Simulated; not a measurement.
Stretching the S1–H2 bond in SH (multiplicity 2 held). Energies count from the point at 1.347 Å.


U- levels take the lowest unrestricted solution at each point, which mixes spins at long bonds. Active spaces are followed from rest. Full CI gives the lowest state of the spin. Levels need not reach the same state.

Cores are frozen in the correlated methods.

Programs: an electronic-structure code (Gaussian basis) for Hartree–Fock, density functionals and correlated methods. Each number belongs to the level named beside it.

Energies in eV.

```
R (Å)  U-HF/cc-pV(D+d)Z  U-CCSD(T)/cc-pV(D+d)Z  FIC-MRCISD on CASSCF(7,5)/cc-pV(D+d)Z  FCI/cc-pV(D+d)Z
-----  ----------------  ---------------------  -------------------------------------  ---------------
1.078              1.58                   1.67                                   1.67             1.67
1.213              0.28                   0.34                                   0.33             0.34
1.347              0.00                   0.00                                   0.00             0.00
1.482              0.24                   0.17                                   0.17             0.17
1.617              0.73                   0.59                                   0.58             0.58
1.819              1.58                   1.35                                   1.32             1.33
2.021              2.11                   2.07                                   2.01             2.02
2.358              2.44                   2.94                                   2.81             2.83
2.695              2.53                   3.30                                   3.19             3.22
3.099              2.57                   3.41                                   3.35             3.38
3.638              2.58                   3.44                                   3.40             3.43
4.312              2.58                   3.44                                   3.41             3.45
5.389              2.58                   3.44                                   3.41             3.45
```

Doubts at one or more of the structures used: a spin-contaminated determinant (U-HF/cc-pV(D+d)Z, U-CCSD(T)/cc-pV(D+d)Z); T1 above 0.05 (U-CCSD(T)/cc-pV(D+d)Z).

The program is a code for electronic structure.
